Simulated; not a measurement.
Two structures, one formula

Two relaxed structures of C₃H₄N (charge +1), singlet (PBE0-D4/def2-TZVP; forces vanish, vibrations not checked).

A:

```xyz
8
angstrom
C 1.1044 -0.8765 0.7345
C 0.3241 0.0371 0.2200
C 1.3991 0.5166 0.9560
N -0.8271 0.4428 -0.5540
H -1.3571 -0.3467 -0.9389
H -1.4534 1.0088 0.0350
H -0.5230 1.0496 -1.3278
H 1.3971 -1.9016 0.9166
```

B:

```
8
angstrom
C -0.8306 0.4095 -0.5580
C 0.3361 0.1242 0.2289
C 1.5134 0.4537 1.0342
N 1.0778 -0.8016 0.7177
H -1.3376 -0.4798 -0.9278
H -1.4990 1.0276 0.0584
H -0.5219 1.0710 -1.3795
H 1.2617 -1.8047 0.8261
```

Basis: def2-TZVPP; cores frozen in the correlated methods. B3LYP uses VWN-RPA correlation.

Task: Which structure is lower at CCSD(T), and by how much? (An estimate is asked for; the value comes from the calculation.)

Result: Computed: B, by 2.9 kJ/mol (electronic energy, against the other); a gap this small isn't resolved in one triple-zeta basis. By their contacts, A is C₃H₄N ([NH3][C]1[C][CH]1), total charge +1 and B is C₃H₄N ([CH3][C]1[C][NH]1), total charge +1.

Task: Do the other methods give the same order? (A judgement: the text doesn't fix the answer.)

Result: The calculation gives: Not all: MP2 gives the other order.

```json
{"method": "PBE-D4", "E(B) − E(A) (kJ/mol)": "-7.2"}
{"method": "r2SCAN-D4", "E(B) − E(A) (kJ/mol)": "-6.1"}
{"method": "PBE0-D4", "E(B) − E(A) (kJ/mol)": "-2.6"}
{"method": "B3LYP-D4", "E(B) − E(A) (kJ/mol)": "-5.5"}
{"method": "wB97M-V", "E(B) − E(A) (kJ/mol)": "-4.0"}
{"method": "HF", "E(B) − E(A) (kJ/mol)": "-8.2"}
{"method": "MP2", "E(B) − E(A) (kJ/mol)": "7.8"}
{"method": "CCSD", "E(B) − E(A) (kJ/mol)": "-3.3"}
{"method": "CCSD(T)", "E(B) − E(A) (kJ/mol)": "-2.9"}
```

The T1 diagnostic stays at or below 0.014.

Labels in which every atom is bracketed show which atoms are joined, not bond orders.

For scale, one of the runs: CCSD(T)/def2-TZVPP, 180 basis functions, launched by `dft run in.yaml --threads 2 --pin off --events-out ev --progress --plain --max-ram 4352MiB`. The run took 30 s on 2 CPU threads of an Arm Neoverse V2 (shared host), with 1.8 GiB of host memory at its peak.
